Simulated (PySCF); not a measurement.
Species: `C#CP(C)CC`. The columns A, B, C and D hold Mulliken, IAO, Hirshfeld and ESP-fitted charges (e) of one PBE0/pcSseg-1 density (PySCF), in a shuffled order. Coordinates in Å (GFN2-xTB); the density's dipole moment is (-0.05, 0.26, -1.31) D.

```
atom       x       y       z       A       B       C       D
  C1  -1.280   1.978   1.355  -0.103  -0.508  -0.226  -0.360
  C2  -0.921   0.877   1.030  -0.109  +0.185  -0.271  -0.035
  P3  -0.373  -0.776   0.712  +0.187  -0.185  +0.555  +0.420
  C4  -1.754  -1.253  -0.437  -0.162  -0.267  -0.602  -0.459
  C5   0.903  -0.343  -0.585  -0.106  +0.115  -0.421  -0.452
  C6   2.140   0.277   0.051  -0.122  -0.481  -0.417  -0.268
  H7  -1.600   2.949   1.598  +0.093  +0.323  +0.201  +0.050
  H8  -1.530  -2.221  -0.882  +0.044  +0.118  +0.154  +0.140
  H9  -1.893  -0.513  -1.223  +0.042  +0.057  +0.150  +0.144
 H10  -2.674  -1.341   0.139  +0.045  +0.135  +0.162  +0.153
 H11   0.465   0.343  -1.316  +0.037  +0.037  +0.140  +0.149
 H12   1.170  -1.270  -1.102  +0.040  +0.078  +0.142  +0.143
 H13   2.874   0.537  -0.709  +0.043  +0.114  +0.144  +0.123
 H14   1.870   1.181   0.595  +0.035  +0.144  +0.146  +0.131
 H15   2.599  -0.418   0.751  +0.037  +0.135  +0.142  +0.120
```

Problem. Which column most likely holds the ESP-fitted charges?

Solution. B. Σ q r misses the density's dipole by 0.10 D (B), 1.59 D (A), 2.52 D (C), 4.48 D (D). Charges fitted to the outside potential are the only set here that is tied to the molecule's multipoles.

Problem. And the Hirshfeld charges?

Solution. A. The mean sizes are 0.080 e (A), 0.192 e (B), 0.210 e (D), 0.258 e (C), and Hirshfeld charges are commonly the smallest of these schemes.

As computed, A = Hirshfeld, B = ESP-fitted, C = IAO, D = Mulliken. Hydrogens on carbon: Hirshfeld +0.03 to +0.09, ESP-fitted +0.04 to +0.32, IAO +0.14 to +0.20, Mulliken +0.05 to +0.15 e.

The Mulliken scheme gives each basis function's population to the atom it is centred on and halves the overlap population of two atoms between them. The Hirshfeld scheme divides the density at each point in proportion to the densities of the neutral, spherically averaged free atoms.

Geometry: GFN2-xTB, one conformer, isolated molecule.

Shape of the structure used: `[CH:1]#[C:2][P:3]([CH3:4])[CH2:5][CH3:6]`: C2–P3–C5–C6 75°.

Timing: the PBE0/pcSseg-1 NMR shielding run behind this (15 atoms in its input) took 35 s (wall time) on one thread of Arm Neoverse N1, with a peak memory of 0.72 GiB. The host was shared with other jobs.
